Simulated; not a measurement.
System: methylenecyclopropane, C4H6, charge 0, multiplicity 1. SMILES: C1(=C)CC1
Geometry: optimised at B3LYP-D3(BJ)/def2-TZVP.

Wanted: atomisation energy, in kcal/mol. Set-up: atomisation electronic, to ground-state atoms; spin-orbit terms left out; valence correlation only; 6-31G* and kin with 6d, 5d where marked; 6-311+G** with 5d; dispersion terms only where a functional's name holds one; LANL2DZ all-electron up to Ne; non-relativistic; UHF or UKS for open shells. Basis-set limits of correlation are two-point, X^-3; Hartree-Fock from the larger set. The bracket is a focal-point correction in the basis named. First-principles rows: single points at B3LYP-D3(BJ) geometries.

Coupled cluster is a level with limits of its own, used here on species with T1 under 0.025 (0.045 for open shells) and stable references: RI-MP2/CBS(cc-pVTZ,cc-pVQZ)+[CCSD(T)-MP2]/cc-pVTZ.

Value to compare with, RI-MP2/CBS(cc-pVTZ,cc-pVQZ)+[CCSD(T)-MP2]/cc-pVTZ: 990.6 kcal/mol.

| level | program | atomisation energy (kcal/mol) | difference |
|---|---|---|---|
| B3LYP/STO-3G | unnamed code | 1155.6 | 165.0 |
| B3LYP/3-21G | unnamed code | 971.6 | -19.0 |
| B3LYP/LANL2DZ | unnamed code | 957.2 | -33.4 |
| B3LYP/6-31G | unnamed code | 970.2 | -20.4 |
| B3LYP/6-31G* | unnamed code | 988.7 | -1.9 |
| B3LYP/6-31+G* | unnamed code | 980.7 | -9.9 |
| B3LYP/6-31G** | unnamed code | 994.5 | 3.9 |
| B3LYP/def2-SVP | unnamed code | 996.3 | 5.7 |
| B3LYP/cc-pVDZ | unnamed code | 974.4 | -16.2 |
| B3LYP/6-311+G** | unnamed code | 982.8 | -7.8 |
| B3LYP/def2-TZVPD | unnamed code | 988.3 | -2.3 |

Among the 10 habitual levels, B3LYP/STO-3G lies farthest from RI-MP2/CBS(cc-pVTZ,cc-pVQZ)+[CCSD(T)-MP2]/cc-pVTZ (165.0 kcal/mol) and B3LYP/6-31G* nearest (-1.9); 3 of 10 lie above it, and their mean absolute difference is 28.3 kcal/mol, the median 13.1. One case shows no general order.

The sets are all those run for this method; runs whose electronic state is in doubt are left out.
